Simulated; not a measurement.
The input, for the program:

```yaml
crystal:
  periodic: [false, false, false]
  atoms:
    - {symbol: B, position_ang: [0.000000, 0.000000, 0.378633]}
    - {symbol: Al, position_ang: [0.000000, 0.000000, -1.942367]}
    - {symbol: H, position_ang: [0.000000, 0.000000, 1.563733]}
basis:
  gaussian: {orbitals: def2-mTZVP}
magnetization: {spin_polarized: false, initial_magnetization: 3}
hamiltonian: {xc: {name: r2SCAN}}
correlation: {method: ccsdt_q_b, electrons: valence}
```

```sh
$ dft run in.yaml --threads 1 --pin off --events-out ev --progress --plain --max-ram 2393MiB
```

Output:

```
684 factors; integrals over basis functions are off by at most 1.8e-7 eV
mean field evaluation 1: about -7277.7736 eV, gradient 2.7e1 eV
mean field evaluation 2: about -7277.7705 eV, gradient 2.7e1 eV
mean field evaluation 4: about -7283.3321 eV, gradient 6.4e0 eV
mean field evaluation 8: about -7283.5209 eV, gradient 3.0e-1 eV
mean field evaluation 16: about -7283.5223 eV, gradient 7.6e-4 eV
mean field evaluation 32: about -7261.4847 eV, gradient 2.1e1 eV
mean field -7283.52227962 eV, -267.6645068275 hartree, gradient 9.3e-6 eV, S^2 3.750000; 0 other end points of the search recorded, 0 dependent functions left out
mean field evaluation 64: about -7266.3788 eV, gradient 2.0e-4 eV
mean field evaluation 96: about -7266.2127 eV, gradient 6.7e-1 eV
mean field evaluation 128: about -7265.4580 eV, gradient 4.3e-2 eV
mean field evaluation 160: about -7265.4572 eV, gradient 2.5e-1 eV
6 core orbitals not correlated: weight in the atoms' cores, before any rotation towards them, 1.000 or more for the frozen orbitals, at most 0.000 for the correlated occupied ones
reference -7265.91405916 eV, -267.0174166607 hartree; 5, 2 occupied and 33, 36 virtual orbitals, 684 factors
second order -3.01776693 eV of doubles, -0.22372080 eV of singles
cycle   1  -3.40050407 eV  change   -1.6e-1 eV  update   8.5e-2
cycle   2  -3.65635954 eV  change   -2.6e-1 eV  update   4.6e-2
cycle   3  -3.83796065 eV  change   -1.8e-1 eV  update   2.2e-2
cycle   4  -3.83419247 eV  change    3.8e-3 eV  update   6.4e-3
cycle   5  -3.83610207 eV  change   -1.9e-3 eV  update   3.6e-3
cycle   6  -3.83778459 eV  change   -1.7e-3 eV  update   1.3e-3
cycle   7  -3.83797694 eV  change   -1.9e-4 eV  update   7.0e-4
cycle   8  -3.83783411 eV  change    1.4e-4 eV  update   3.2e-4
cycle   9  -3.83808356 eV  change   -2.5e-4 eV  update   1.7e-4
cycle  10  -3.83807654 eV  change    7.0e-6 eV  update   9.9e-5
cycle  11  -3.83805996 eV  change    1.7e-5 eV  update   5.5e-5
cycle  12  -3.83808327 eV  change   -2.3e-5 eV  update   2.2e-5
cycle  13  -3.83810241 eV  change   -1.9e-5 eV  update   1.1e-5
cycle  14  -3.83811117 eV  change   -8.8e-6 eV  update   5.2e-6
cycle  15  -3.83811409 eV  change   -2.9e-6 eV  update   2.3e-6
cycle  16  -3.83811343 eV  change    6.6e-7 eV  update   1.1e-6
cycle  17  -3.83811235 eV  change    1.1e-6 eV  update   6.0e-7
cycle  18  -3.83811227 eV  change    8.3e-8 eV  update   2.9e-7
perturbative correction -0.02072356 eV, -0.0007615768 hartree
Total energy: -7269.77289499 eV, -267.1592262617 hartree
```

Ran on 1 thread of Arm Neoverse V1, shared host: 15 s wall, 0.21 GiB peak host memory.
